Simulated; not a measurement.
System: CsCl-type TlCl. Method: r²SCAN0 (plane waves, PAW).

Run with plane-wave cutoff 520 eV, 8×8×8 k mesh, Fermi–Dirac smearing 0.01 eV, scalar-relativistic PAW data made under PBE.

The cell has the measured lattice: a = b = c = 3.842 Å, α = β = γ = 90.00°.

Problem. Predict the band gap and direct gap at Γ.

Solution. 
- band gap: 3.79 eV (on the SCF k mesh)
- direct gap at Γ: 11.74 eV

Note: cell and atoms aren't relaxed at this level.

Spin–orbit coupling is not included; with these elements it can move the gap by several tenths of an eV or more.

The program is an electronic-structure code.
